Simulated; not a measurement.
For 1T (CdI2-type) TaS₂ (undistorted form, which takes a superstructure on cooling), PBE (plane waves, PAW) gives:

```
Quantity              Result
-------------------  -------
lattice parameter a  3.378 Å
c axis length        6.831 Å
```

Question: What does PBE0 (plane waves, PAW) give for the same quantities?

Answer: 
- lattice constant a: 3.355 Å (falls by 0.7 %)
- lattice parameter c: 6.537 Å (drops by 4.3 %)

Changes are worked out from the printed values.

Unless a cell is named, each level is at its own relaxed cell (PBE 22.50, PBE0 21.24 Å³/atom). The PBE0 cell keeps a small residual pressure (0.02 GPa): a fit of pressure against volume puts its minimum at 21.41 Å³/atom, so part of the drop in c is loose relaxation along a soft axis.

Levels without +SOC leave out spin–orbit coupling, which shifts energies and cells of such heavy elements.

Caveats: for a layered or molecular solid the relaxed cell lies over 5 % above the published volume, where the minimum can be shallow (PBE, PBE0); the cell comes from a level without a dispersion term, which matters for the spacing of layers, chains or molecules (PBE, PBE0). The program's density-functional and Hartree–Fock values are scalar-relativistic unless marked +SOC, with PAW data made under PBE.
